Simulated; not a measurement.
BiClO in space group P4/nmm (No. 129; Bi on 2c, Cl on 2c, O on 2b), plane-wave PAW PBE, all energies at zero smearing, with the estimated change up to a 700 eV cutoff added, with one set of potentials and settings (totals compare only within such a set). Cell of 6 atoms (2 Bi, 2 Cl, 2 O): -28089.515 eV.

```csv
element,reference phase,E (eV/atom)
Bi,"R-3m, 2 atoms in the cell",-12396.5536
Cl,"Cmce, 4 atoms in the cell",-1079.4982
O,"C2/m, 4 atoms in the cell, spin-polarised",-565.0000
```

Formation energy per atom, worked out: (-28089.515 − 2×(-12396.5536) − 2×(-1079.4982) − 2×(-565.0000))/6 = -1.235 eV/atom (-119 kJ per mol of atoms), at 0 K, without zero-point energy or fitted corrections.

Measured, for comparison: ΔH_f (eV/atom) -1.27 [room temperature; 298 K; as given in CRC Handbook of Chemistry and Physics, Standard Thermodynamic Properties of Chemical Substances] against -1.24. The calculation is for a static lattice.

The workflow started from an entry of the Crystallography Open Database (COD, 293 K). Its standing as an ambient phase is unchecked. The cell was relaxed with PBE under the symmetry of its start; its stability against distortions is not shown here. A crystal of weakly bound layers computed without a dispersion correction: the cell and the soft elastic constants depend strongly on that. The references are the lowest solids computed at this level, not always the standard phases (solids in place of the gases). Scalar-relativistic: spin–orbit coupling is off unless named, which matters more the heavier the elements.

Potentials: the later of the program's two PAW sets.
